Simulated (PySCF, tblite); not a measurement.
# C4H6N2: protonation, part 4 of 4

tblite 0.8.0 and PySCF 2.14.0. Atoms count from 0. Earlier steps stand in the parts before.

## 30. Single point (C4H7N2+, Cc1cc[nH+][nH]1): wB97X-D3(BJ)/6-31+G* in cyclohexane

Geometry: PBE0-D3(BJ)/def2-SVP.

What the job is given:

```
{"job": {"kind": "sp", "xc": "wB97X", "basis": "6-31+G*", "d3": "d3bj", "grid": 2, "solvent": "cyclohexane"}, "charge": 1, "multiplicity": 1}
C      1.923202     0.003901     0.193958
C      0.445180    -0.031362     0.106641
C     -0.422975     0.405128    -0.903483
C     -1.707842     0.122746    -0.466146
N     -1.616343    -0.451654     0.740304
N     -0.326339    -0.542027     1.080475
H      2.289700    -0.376994     1.156047
H      2.362505    -0.603074    -0.611931
H      2.283856     1.034851     0.065275
H     -0.140398     0.872291    -1.843643
H     -2.677074     0.293095    -0.932590
H     -2.355730    -0.784381     1.352926
H     -0.037785    -0.950454     1.965527
```

What it wrote:

```text
final grid: 104424 points
cycle   1  E = -266.0468928428  dE = -2.719e-04  |g| = 1.331e-02  |ddm| = 2.394e-01
cycle   2  E = -266.0469010542  dE = -8.211e-06  |g| = 1.316e-02  |ddm| = 8.460e-02
cycle   3  E = -266.0469406191  dE = -3.956e-05  |g| = 1.430e-03  |ddm| = 1.396e-02
cycle   4  E = -266.0469414375  dE = -8.185e-07  |g| = 5.208e-04  |ddm| = 9.223e-03
cycle   5  E = -266.0469415503  dE = -1.128e-07  |g| = 1.827e-04  |ddm| = 2.629e-03
cycle   6  E = -266.0469415628  dE = -1.249e-08  |g| = 5.417e-05  |ddm| = 4.775e-04
cycle   7  E = -266.0469415647  dE = -1.833e-09  |g| = 2.807e-05  |ddm| = 2.669e-04
converged SCF energy = -266.0469415647
```

Wall time 5.1 s (1 thread of Arm Neoverse V1, shared host); peak memory 0.67 GiB.

## 31. Single point (C4H7N2+, CC1=N[NH+]=CC1): wB97X-D3(BJ)/6-31+G*

Geometry: PBE0-D3(BJ)/def2-SVP.

What the job is given:

```
{"job": {"kind": "sp", "xc": "wB97X", "basis": "6-31+G*", "d3": "d3bj", "grid": 2}, "charge": 1, "multiplicity": 1}
C      1.898990    -0.077765     0.219696
C      0.425858    -0.089630     0.157380
C     -0.411973     0.151815    -1.063865
C     -1.766644     0.007538    -0.508567
N     -1.617444    -0.249099     0.747588
N     -0.315358    -0.317502     1.195173
H      2.236857    -0.267761     1.245357
H      2.315991    -0.846641    -0.450433
H      2.290334     0.893765    -0.121410
H     -0.255016     1.155161    -1.506860
H     -2.744076     0.088610    -0.990450
H     -2.360024    -0.405677     1.433847
H     -0.214877    -0.559542    -1.889181
```

What it wrote:

```text
coarse grid: 10808 points
cycle   1  E = -265.9585918344  dE =  1.627e+00  |g| = 4.796e-01  |ddm| = 4.720e+00
cycle   2  E = -265.9968451811  dE = -3.825e-02  |g| = 3.699e-01  |ddm| = 2.789e+00
cycle   3  E = -266.0247833487  dE = -2.794e-02  |g| = 6.611e-02  |ddm| = 7.719e-01
cycle   4  E = -266.0256619315  dE = -8.786e-04  |g| = 2.708e-02  |ddm| = 2.429e-01
cycle   5  E = -266.0258327033  dE = -1.708e-04  |g| = 5.225e-03  |ddm| = 7.258e-02
cycle   6  E = -266.0258415571  dE = -8.854e-06  |g| = 2.891e-03  |ddm| = 2.336e-02
final grid: 104424 points
cycle   7  E = -265.9677348099  dE = -2.894e-05  |g| = 3.664e-03  |ddm| = 4.460e-02
cycle   8  E = -265.9677364541  dE = -1.644e-06  |g| = 3.079e-03  |ddm| = 1.631e-02
cycle   9  E = -265.9677386289  dE = -2.175e-06  |g| = 6.992e-04  |ddm| = 7.229e-03
cycle  10  E = -265.9677387358  dE = -1.068e-07  |g| = 1.724e-04  |ddm| = 2.031e-03
cycle  11  E = -265.9677387536  dE = -1.783e-08  |g| = 6.616e-05  |ddm| = 7.215e-04
cycle  12  E = -265.9677387553  dE = -1.704e-09  |g| = 2.020e-05  |ddm| = 1.704e-04
converged SCF energy = -265.9677387553
```

It took 5 s on 1 thread of Arm Neoverse V1, shared host; peak memory 0.57 GiB.

## 32. Single point (C4H7N2+, CC1=N[NH+]=CC1): wB97X-D3(BJ)/6-31+G* in cyclohexane

Geometry: PBE0-D3(BJ)/def2-SVP.

The job, as its differences from that of step 31:

```diff
@@ -1,2 +1,2 @@
-{"job": {"kind": "sp", "xc": "wB97X", "basis": "6-31+G*", "d3": "d3bj", "grid": 2}, "charge": 1, "multiplicity": 1}
+{"job": {"kind": "sp", "xc": "wB97X", "basis": "6-31+G*", "d3": "d3bj", "grid": 2, "solvent": "cyclohexane"}, "charge": 1, "multiplicity": 1}
 C      1.898990    -0.077765     0.219696
```

What it wrote:

```text
final grid: 104424 points
cycle   1  E = -266.0177194913  dE = -3.402e-04  |g| = 1.354e-02  |ddm| = 3.385e-01
cycle   2  E = -266.0177337758  dE = -1.428e-05  |g| = 1.346e-02  |ddm| = 7.575e-02
cycle   3  E = -266.0177738481  dE = -4.007e-05  |g| = 1.680e-03  |ddm| = 3.317e-02
cycle   4  E = -266.0177749487  dE = -1.101e-06  |g| = 9.555e-04  |ddm| = 1.041e-02
cycle   5  E = -266.0177752574  dE = -3.087e-07  |g| = 1.703e-04  |ddm| = 4.457e-03
cycle   6  E = -266.0177752747  dE = -1.734e-08  |g| = 6.704e-05  |ddm| = 9.118e-04
cycle   7  E = -266.0177752777  dE = -3.007e-09  |g| = 4.406e-05  |ddm| = 4.285e-04
converged SCF energy = -266.0177752777
```

Run time: 5 s. Hardware: 1 thread of Arm Neoverse V1, shared host; peak memory 0.67 GiB.

## 33. Single point (C₄H₇N₂+, CC1=N[NH2+]C=C1): wB97X-D3(BJ)/6-31+G*

Geometry: PBE0-D3(BJ)/def2-SVP.

What the job is given:

```
{"job": {"kind": "sp", "xc": "wB97X", "basis": "6-31+G*", "d3": "d3bj", "grid": 2}, "charge": 1, "multiplicity": 1}
C      1.905174     0.022636     0.189282
C      0.436166    -0.111674     0.133873
C     -0.436858     0.432446    -0.923704
C     -1.688246     0.095912    -0.606734
N     -1.604719    -0.655854     0.642304
N     -0.227563    -0.743065     1.046306
H      2.307983    -0.471196     1.081195
H      2.354527    -0.419722    -0.713894
H      2.181814     1.088768     0.199436
H     -0.111741     1.000745    -1.794904
H     -2.656985     0.270492    -1.074992
H     -2.135919    -0.216580     1.414052
H     -1.973671    -1.618995     0.558842
```

What it wrote:

```text
coarse grid: 10808 points
cycle   1  E = -265.9157980580  dE =  1.586e+00  |g| = 5.682e-01  |ddm| = 4.641e+00
cycle   2  E = -265.9484966716  dE = -3.270e-02  |g| = 5.363e-01  |ddm| = 2.944e+00
cycle   3  E = -266.0058992812  dE = -5.740e-02  |g| = 5.612e-02  |ddm| = 7.369e-01
cycle   4  E = -266.0067391372  dE = -8.399e-04  |g| = 2.943e-02  |ddm| = 2.470e-01
cycle   5  E = -266.0069575732  dE = -2.184e-04  |g| = 6.337e-03  |ddm| = 9.687e-02
cycle   6  E = -266.0069768130  dE = -1.924e-05  |g| = 3.456e-03  |ddm| = 3.145e-02
cycle   7  E = -266.0069807396  dE = -3.927e-06  |g| = 1.159e-03  |ddm| = 1.310e-02
final grid: 104424 points
cycle   8  E = -265.9485947243  dE = -2.912e-05  |g| = 3.268e-03  |ddm| = 4.877e-02
cycle   9  E = -265.9485963389  dE = -1.615e-06  |g| = 2.696e-03  |ddm| = 1.036e-02
cycle  10  E = -265.9485978523  dE = -1.513e-06  |g| = 4.665e-04  |ddm| = 4.371e-03
cycle  11  E = -265.9485979118  dE = -5.951e-08  |g| = 2.321e-04  |ddm| = 1.338e-03
cycle  12  E = -265.9485979295  dE = -1.768e-08  |g| = 5.454e-05  |ddm| = 6.921e-04
cycle  13  E = -265.9485979306  dE = -1.130e-09  |g| = 2.602e-05  |ddm| = 1.929e-04
converged SCF energy = -265.9485979306
```

It took 4.9 s on 1 thread of Arm Neoverse V1, shared host; peak memory 0.57 GiB.

## 34. Single point (C₄H₇N₂+, CC1=N[NH2+]C=C1): wB97X-D3(BJ)/6-31+G* in cyclohexane

Geometry: PBE0-D3(BJ)/def2-SVP.

The job, as its differences from that of step 33:

```diff
@@ -1,2 +1,2 @@
-{"job": {"kind": "sp", "xc": "wB97X", "basis": "6-31+G*", "d3": "d3bj", "grid": 2}, "charge": 1, "multiplicity": 1}
+{"job": {"kind": "sp", "xc": "wB97X", "basis": "6-31+G*", "d3": "d3bj", "grid": 2, "solvent": "cyclohexane"}, "charge": 1, "multiplicity": 1}
 C      1.905174     0.022636     0.189282
```

What it wrote:

```text
final grid: 104424 points
cycle   1  E = -266.0001946369  dE = -4.246e-04  |g| = 1.416e-02  |ddm| = 3.895e-01
cycle   2  E = -266.0002144747  dE = -1.984e-05  |g| = 1.328e-02  |ddm| = 8.827e-02
cycle   3  E = -266.0002550805  dE = -4.061e-05  |g| = 1.577e-03  |ddm| = 1.996e-02
cycle   4  E = -266.0002563624  dE = -1.282e-06  |g| = 5.670e-04  |ddm| = 1.398e-02
cycle   5  E = -266.0002564644  dE = -1.021e-07  |g| = 2.553e-04  |ddm| = 2.349e-03
cycle   6  E = -266.0002564847  dE = -2.022e-08  |g| = 6.880e-05  |ddm| = 1.312e-03
cycle   7  E = -266.0002564872  dE = -2.526e-09  |g| = 2.921e-05  |ddm| = 5.700e-04
converged SCF energy = -266.0002564872
```

Wall time 5 s (1 thread of Arm Neoverse V1, shared host); peak memory 0.66 GiB.

## 35. Protonation: wB97X-D3(BJ)/6-31+G*

This step combines the energies above: geometries from PBE0-D3(BJ)/def2-SVP, zero-point and thermal terms from PBE0-D3(BJ)/def2-SVP.

What the job is given:

```
{"job": {"kind": "pa", "geom": {"xc": "PBE0", "basis": "def2-SVP", "d3": "d3bj", "grid": 1}, "hess": 1, "level": {"xc": "wB97X", "basis": "6-31+G*", "d3": "d3bj", "solvents": ["cyclohexane"]}}, "charge": 0, "multiplicity": 1}
C      1.899443     0.003530     0.185837
C      0.410752    -0.036201     0.121786
C     -0.438647     0.406873    -0.925528
C     -1.715806     0.136739    -0.478648
N     -1.571301    -0.422826     0.743838
N     -0.301619    -0.535912     1.125547
H      2.237711    -0.384898     1.155617
H      2.352560    -0.608239    -0.610179
H      2.280399     1.029952     0.068430
H     -0.153383     0.859081    -1.872525
H     -2.693375     0.298254    -0.928566
H     -2.303875    -0.742489     1.362614
```

Output (the driver's rows laid out field by field):

```text
protonation site by site, wB97X-D3(BJ)/6-31+G* // PBE0-D3(BJ)/def2-SVP

row 1
  formula                 C4H7N2
  charge                  1
  multiplicity            1
  smiles                  Cc1cc[nH+][nH]1
  kept                    yes
  pieces                  1
  point_group             C1
  atom                    5
  element                 N
  electronic              945.0
  enthalpy                916.27
  free_energy             887.09
  solution                cyclohexane 1002.95
  share_gas               1.0
  share_solution          cyclohexane 1.0

row 2
  formula                 C4H7N2
  charge                  1
  multiplicity            1
  smiles                  CC1=N[NH+]=CC1
  kept                    yes
  pieces                  1
  point_group             Cs
  atom                    2
  element                 C
  electronic              865.17
  enthalpy                842.58
  free_energy             811.5
  solution                cyclohexane 930.61
  share_gas               5.717e-14
  share_solution          cyclohexane 2.121e-13

row 3
  formula                 C4H7N2
  charge                  1
  multiplicity            1
  smiles                  CC1=N[NH2+]C=C1
  kept                    yes
  pieces                  1
  point_group             Cs
  atom                    4
  element                 N
  electronic              814.91
  enthalpy                788.84
  free_energy             757.02
  solution                cyclohexane 880.39
  share_gas               1.632e-23
  share_solution          cyclohexane 3.376e-22
```

Run time: 40 s. Hardware: 1 thread of Arm Neoverse V1, shared host; peak memory 0.66 GiB.

Energy given off on adding a proton (kJ/mol, gas phase, 298 K for the thermal columns):

```
site          product  electronic  enthalpy  free energy
  N5  Cc1cc[nH+][nH]1       945.0     916.3        887.1
  C2   CC1=N[NH+]=CC1       865.2     842.6        811.5
  N4  CC1=N[NH2+]C=C1       814.9     788.8        757.0
```

Free energies in a continuum (kJ/mol, same sign; the bare proton is left unsolvated, so these are no solution acidities or basicities): cyclohexane: N5 1003.0, C2 930.6, N4 880.4.

## 36. Outcome

The summary covers parts 1 to 4.

| quantity | value |
| --- | --- |
| strongest single infrared mode (GFN2-xTB) | 1244 cm⁻¹, 39 km/mol |
| zero-point energy (GFN2-xTB) | 60.5 kcal/mol |
| rotational constants (main isotopes) | 8.99, 3.53, 2.58 GHz |
| surface potential, least and greatest | -1.72 V and 2.28 V |
| proton affinity (−ΔH), N5 (wB97X-D3(BJ)/def2-TZVP) | 929.9 kJ/mol |
| proton affinity (−ΔH), C2 (wB97X-D3(BJ)/def2-TZVP) | 848.0 kJ/mol |
| proton affinity (−ΔH), N4 (wB97X-D3(BJ)/def2-TZVP) | 799.0 kJ/mol |
| proton affinity (−ΔH), N5 (wB97X-D3(BJ)/6-31+G*) | 916.3 kJ/mol |
| proton affinity (−ΔH), C2 (wB97X-D3(BJ)/6-31+G*) | 842.6 kJ/mol |

In words: All 30 modes are real, so the xTB geometry is a minimum. The strongest single mode, at 1244 cm⁻¹, is carried by N4, N5, H10, C3. GFN2-xTB is a fitted tight-binding method: band positions and strengths are rough. Its intensities can rank the bands wrongly. The optimisation took 2 steps and gained 0.032 eV; among the close pairs (by a distance rule), C3–H10 changed most, from 1.071 to 1.088 Å (PBE0/def2-SVP). At wB97X-D3(BJ)/def2-TZVP the proton affinity (−ΔH) runs from 799.0 kJ/mol (N4) to 929.9 kJ/mol (N5). At wB97X-D3(BJ)/6-31+G* the proton affinity (−ΔH) runs from 788.8 kJ/mol (N4) to 916.3 kJ/mol (N5).
